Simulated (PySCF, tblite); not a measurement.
# C₃H₆ClNO: Lewis adducts

Aim: compute the Lewis adducts of C₃H₆ClNO (`NC(=O)CCCl`).

Computed with tblite 0.8.0 and PySCF 2.14.0 and routines of our own; the level stands in each step. Atoms count from 0.

## 1. The system as given

12 atoms, charge 0, multiplicity 1; geometry from: start built from the parent or by distance geometry.

## 2. Optimising the geometry with GFN2-xTB

The job: settings as JSON, then the geometry in Å.

```
{"job": {"kind": "relax", "xc": "GFN2-xTB", "basis": "xTB"}, "charge": 0, "multiplicity": 1}
N      1.980800    -0.589900    -0.079800
C      0.907000     0.265200     0.150300
O      1.124000     1.441800     0.378400
C     -0.430400    -0.408100     0.240000
C     -1.574000     0.540000     0.016300
Cl    -1.746500     0.885600    -1.746800
H      1.827500    -1.487900    -0.503700
H      2.876200    -0.131800    -0.208900
H     -0.461900    -1.280800    -0.429500
H     -0.522400    -0.820600     1.285200
H     -1.452500     1.493100     0.519800
H     -2.525400     0.092000     0.326700
```

On the command line:

```sh
OMP_NUM_THREADS=1 python redox_run.py task.json out
```

This one command runs all jobs of the session in turn.

Output:

```text
step      E/eV     max force
  0    -571.96718    1.877
  1    -572.02780    0.920
  2    -572.03684    0.743
  3    -572.04293    0.266
  4    -572.04664    0.186
  5    -572.05069    0.229
  6    -572.05306    0.177
  7    -572.05538    0.142
  8    -572.05725    0.126
  9    -572.05882    0.119
 10    -572.06018    0.111
 11    -572.06166    0.136
 12    -572.06308    0.112
 13    -572.06395    0.076
 14    -572.06429    0.049
 15    -572.06451    0.049
 16    -572.06479    0.067
 17    -572.06517    0.088
 18    -572.06556    0.078
 19    -572.06589    0.045
 20    -572.06613    0.049
 21    -572.06632    0.038
 22    -572.06648    0.043
 23    -572.06663    0.033
 24    -572.06677    0.041
 25    -572.06689    0.034
 26    -572.06696    0.028
 27    -572.06701    0.024
 28    -572.06706    0.024
 29    -572.06712    0.030
 30    -572.06720    0.029
 31    -572.06728    0.037
 32    -572.06738    0.033
 33    -572.06750    0.029
 34    -572.06767    0.040
 35    -572.06791    0.041
 36    -572.06822    0.045
 37    -572.06860    0.053
 38    -572.06902    0.057
 39    -572.06949    0.075
 40    -572.06995    0.071
 41    -572.07038    0.051
 42    -572.07084    0.073
 43    -572.07138    0.076
 44    -572.07194    0.069
 45    -572.07239    0.064
 46    -572.07262    0.132
 47    -572.07315    0.060
 48    -572.07361    0.097
 49    -572.07438    0.060
 50    -572.07532    0.125
 51    -572.07613    0.101
 52    -572.07796    0.077
 53    -572.07921    0.119
 54    -572.07502    0.487
 55    -572.07946    0.321
 56    -572.07951    0.174
 57    -572.08168    0.101
 58    -572.08264    0.103
 59    -572.08340    0.225
 60    -572.08499    0.168
 61    -572.08791    0.228
 62    -572.08871    0.194
 63    -572.08993    0.114
 64    -572.08973    0.678
 65    -572.09352    0.229
 66    -572.09520    0.089
 67    -572.09618    0.669
 68    -572.09899    0.228
 69    -572.10062    0.152
 70    -572.10436    0.318
 71    -572.10627    0.099
 72    -572.10890    0.149
 73    -572.11161    0.129
 74    -572.11239    0.170
 75    -572.11285    0.184
 76    -572.11376    0.130
 77    -572.11449    0.093
 78    -572.11520    0.051
 79    -572.11597    0.079
 80    -572.11616    0.090
 81    -572.11631    0.064
 82    -572.11648    0.020
 83    -572.11652    0.021
 84    -572.11658    0.031
 85    -572.11663    0.032
 86    -572.11670    0.026
 87    -572.11679    0.031
 88    -572.11693    0.038
 89    -572.11713    0.043
 90    -572.11739    0.044
 91    -572.11764    0.056
 92    -572.11786    0.054
 93    -572.11807    0.054
 94    -572.11831    0.063
 95    -572.11860    0.063
 96    -572.11892    0.057
 97    -572.11922    0.042
 98    -572.11940    0.039
 99    -572.11949    0.029
100    -572.11956    0.032
101    -572.11963    0.030
102    -572.11979    0.039
103    -572.11988    0.034
104    -572.11999    0.025
105    -572.12004    0.018
106    -572.12008    0.018
107    -572.12012    0.021
108    -572.12018    0.023
109    -572.12024    0.026
110    -572.12026    0.012
111    -572.12027    0.014
112    -572.12028    0.009
```

Along the way: (not every step is listed)

| step | energy from step 0 (eV) | largest force (eV/Å) |
| --- | --- | --- |
| 0 | 0.0000 | 1.8774 |
| 1 | -0.0606 | 0.9201 |
| 2 | -0.0697 | 0.7428 |
| 3 | -0.0757 | 0.2658 |
| 4 | -0.0795 | 0.1859 |
| 5 | -0.0835 | 0.2294 |
| 6 | -0.0859 | 0.1774 |
| 7 | -0.0882 | 0.1419 |
| 8 | -0.0901 | 0.1260 |
| 17 | -0.0980 | 0.0885 |
| 26 | -0.0998 | 0.0280 |
| 35 | -0.1007 | 0.0407 |
| 44 | -0.1048 | 0.0691 |
| 53 | -0.1120 | 0.1185 |
| 62 | -0.1215 | 0.1941 |
| 71 | -0.1391 | 0.0994 |
| 80 | -0.1490 | 0.0896 |
| 89 | -0.1499 | 0.0428 |
| 98 | -0.1522 | 0.0389 |
| 107 | -0.1529 | 0.0207 |
| 108 | -0.1530 | 0.0232 |
| 109 | -0.1531 | 0.0262 |
| 110 | -0.1531 | 0.0117 |
| 111 | -0.1531 | 0.0139 |
| 112 | -0.1531 | 0.0090 |

Close pairs (by a distance rule), those that changed most:

| bond | before (Å) | after (Å) | change (Å) |
| --- | --- | --- | --- |
| N0–C1 | 1.392 | 1.350 | -0.042 |
| C3–H9 | 1.127 | 1.091 | -0.036 |
| C1–C3 | 1.500 | 1.528 | +0.028 |
| C3–C4 | 1.502 | 1.522 | +0.020 |
| C4–Cl5 | 1.805 | 1.787 | -0.018 |
| C3–H8 | 1.100 | 1.091 | -0.010 |
| C1–O2 | 1.218 | 1.209 | -0.009 |
| N0–H7 | 1.014 | 1.007 | -0.007 |

The next job starts from the end point, and lists it.

## 3. Harmonic vibrations with GFN2-xTB

The job: settings as JSON, then the geometry in Å.

```
{"job": {"kind": "ir", "xc": "GFN2-xTB", "basis": "xTB"}, "charge": 0, "multiplicity": 1}
N      1.667976    -0.271077    -0.521765
C      0.981924     0.106288     0.578003
O      1.457925     0.790610     1.453643
C     -0.447881    -0.430098     0.634000
C     -1.393757     0.415342    -0.206994
Cl    -1.098043     0.192748    -1.955092
H      1.196332    -0.682714    -1.309404
H      2.585747     0.118084    -0.666370
H     -0.473517    -1.468641     0.302353
H     -0.780416    -0.376555     1.671992
H     -1.262594     1.476805     0.003445
H     -2.431300     0.127838    -0.035865
```

Output:

```text
mode    cm-1     km/mol
  1      33.5     14.77
  2     123.3     13.49
  3     194.1      1.25
  4     297.1      3.63
  5     408.3    214.79
  6     432.1     33.48
  7     515.4     14.78
  8     557.7     66.35
  9     665.9     11.95
 10     684.8     20.57
 11     797.0      5.96
 12     927.7      1.27
 13     965.9      5.85
 14    1051.0     31.19
 15    1059.7      5.78
 16    1112.1      1.67
 17    1169.6     15.27
 18    1257.3     26.59
 19    1286.0     32.51
 20    1309.2     81.18
 21    1431.0      4.98
 22    1443.6     20.46
 23    1455.6    101.16
 24    1773.9    540.64
 25    2980.1      4.63
 26    2986.5      1.67
 27    2999.5     10.84
 28    3001.4      9.50
 29    3454.2     15.29
 30    3522.4     15.88
ZPE 238.632  H(298)-E 259.332  G(298)-E 156.540 kJ/mol  S 344.76 J/(mol K)
```

The strongest bands and the atoms that carry them (share of the mass-weighted mode):

| cm⁻¹ | km/mol | atoms |
| --- | --- | --- |
| 408 | 214.8 | H6 68 %, N0 16 % |
| 432 | 33.5 | H8 17 %, C3 15 %, H6 14 %, H9 13 % |
| 558 | 66.3 | H7 77 % |
| 1051 | 31.2 | H6 21 %, N0 16 %, H9 15 %, C3 13 % |
| 1286 | 32.5 | H9 28 %, C1 22 %, H8 14 %, C3 13 % |
| 1309 | 81.2 | C1 31 %, C3 19 %, H8 15 %, H7 11 % |
| 1456 | 101.2 | H6 36 %, H7 29 %, N0 19 % |
| 1774 | 540.6 | C1 64 %, O2 32 % |

## 4. Relaxing the molecule at PBE0-D3(BJ)/ma-def2-SVP

The job, as its differences from that of step 3:

```diff
@@ -1,2 +1,2 @@
-{"job": {"kind": "ir", "xc": "GFN2-xTB", "basis": "xTB"}, "charge": 0, "multiplicity": 1}
+{"job": {"xc": "PBE0", "basis": "ma-def2-SVP", "d3": "d3bj", "grid": 1, "kind": "geom"}, "charge": 0, "multiplicity": 1}
 N      1.667976    -0.271077    -0.521765
```

Output:

```text
step   0  E = -707.39706230  max force = 0.012235
step   1  E = -707.39831559  max force = 0.002955
step   2  E = -707.39836759  max force = 0.000201
step   3  E = -707.39836906  max force = 0.000094
optimisation converged
```

Run time: 28 s. Hardware: 1 thread of Arm Neoverse V1, shared host; peak memory 0.53 GiB.

Along the way:

| step | energy from step 0 (eV) | largest force component (eV/Å) |
| --- | --- | --- |
| 0 | 0.0000 | 0.6291 |
| 1 | -0.0341 | 0.1520 |
| 2 | -0.0355 | 0.0103 |
| 3 | -0.0356 | 0.0048 |

Close pairs (by a distance rule), those that changed most:

| bond | before (Å) | after (Å) | change (Å) |
| --- | --- | --- | --- |
| C4–Cl5 | 1.787 | 1.800 | +0.014 |
| C3–H8 | 1.091 | 1.102 | +0.011 |
| C3–H9 | 1.091 | 1.100 | +0.009 |
| C4–H10 | 1.090 | 1.098 | +0.008 |
| N0–C1 | 1.350 | 1.358 | +0.008 |
| C4–H11 | 1.090 | 1.097 | +0.007 |
| C1–O2 | 1.209 | 1.216 | +0.007 |
| C1–C3 | 1.528 | 1.522 | -0.006 |

The next job starts from the end point, and lists it.

| at the end point | value |
| --- | --- |
| point group (found at 0.08 Å tolerance) | C1 |
| rotational constants (GHz, main isotopes) | 5.572, 1.684, 1.422 |
| dipole moment (D) | 2.37 |

## 5. Harmonic vibrations (C3H6ClNO): PBE0-D3(BJ)/ma-def2-SVP

The job: settings as JSON, then the geometry in Å.

```
{"job": {"xc": "PBE0", "basis": "ma-def2-SVP", "d3": "d3bj", "grid": 2, "kind": "hessian"}, "charge": 0, "multiplicity": 1}
N      1.712208    -0.280566    -0.521247
C      0.990594     0.082482     0.569945
O      1.450307     0.757763     1.470552
C     -0.445506    -0.420686     0.606828
C     -1.413072     0.420504    -0.203615
Cl    -1.213665     0.196935    -1.978885
H      1.259232    -0.671967    -1.336764
H      2.634711     0.122548    -0.628537
H     -0.507949    -1.473883     0.290208
H     -0.757990    -0.364713     1.659973
H     -1.283101     1.493190    -0.006450
H     -2.451501     0.142064     0.016321
```

Output:

```text
coarse grid: 10752 points
cycle   1  E = -707.1841774115  dE =  7.524e-01  |g| = 7.883e-01  |ddm| = 4.005e+00
cycle   2  E = -706.7058409377  dE =  4.783e-01  |g| = 1.720e+00  |ddm| = 5.264e+00
cycle   3  E = -707.3107095309  dE = -6.049e-01  |g| = 1.705e-01  |ddm| = 4.384e+00
cycle   4  E = -707.3161077175  dE = -5.398e-03  |g| = 7.692e-02  |ddm| = 2.674e-01
cycle   5  E = -707.3173048881  dE = -1.197e-03  |g| = 1.707e-02  |ddm| = 9.788e-02
cycle   6  E = -707.3173729586  dE = -6.807e-05  |g| = 4.056e-03  |ddm| = 2.539e-02
cycle   7  E = -707.3173765661  dE = -3.608e-06  |g| = 1.040e-03  |ddm| = 7.985e-03
final grid: 99808 points
cycle   8  E = -707.3983623638  dE = -8.843e-06  |g| = 1.196e-02  |ddm| = 4.823e-02
cycle   9  E = -707.3982799476  dE =  8.242e-05  |g| = 2.353e-02  |ddm| = 3.973e-02
cycle  10  E = -707.3983915250  dE = -1.116e-04  |g| = 1.882e-03  |ddm| = 2.946e-02
cycle  11  E = -707.3983923243  dE = -7.992e-07  |g| = 2.425e-04  |ddm| = 2.713e-03
cycle  12  E = -707.3983923384  dE = -1.411e-08  |g| = 8.316e-05  |ddm| = 6.293e-04
cycle  13  E = -707.3983923400  dE = -1.667e-09  |g| = 2.692e-05  |ddm| = 1.528e-04
cycle  14  E = -707.3983923402  dE = -1.701e-10  |g| = 5.409e-06  |ddm| = 4.525e-05
cycle  15  E = -707.3983923402  dE = -2.274e-12  |g| = 2.059e-06  |ddm| = 1.094e-05
converged SCF energy = -707.3983923402

mode    cm-1
  1     -29.0
  2     126.6
  3     210.2
  4     318.9
  5     410.0
  6     444.1
  7     546.6
  8     575.3
  9     681.0
 10     757.9
 11     796.1
 12     925.3
 13     983.3
 14    1062.7
 15    1106.8
 16    1160.0
 17    1221.6
 18    1311.0
 19    1331.7
 20    1412.8
 21    1444.9
 22    1460.9
 23    1610.5
 24    1829.6
 25    3085.5
 26    3116.7
 27    3156.4
 28    3192.8
 29    3613.3
 30    3752.0
ZPE 249.260  H(298)-E 269.555  G(298)-E 167.255 kJ/mol  S 343.12 J/(mol K)
```

It took 5.7 min on 1 thread of Arm Neoverse V1, shared host; peak memory 2 GiB.

Zero-point energy 249.26 kJ/mol (xTB gave 238.63). The log holds an imaginary mode, so this geometry is no minimum and the value is not that of one.

(Continued in part 2 of 2.)
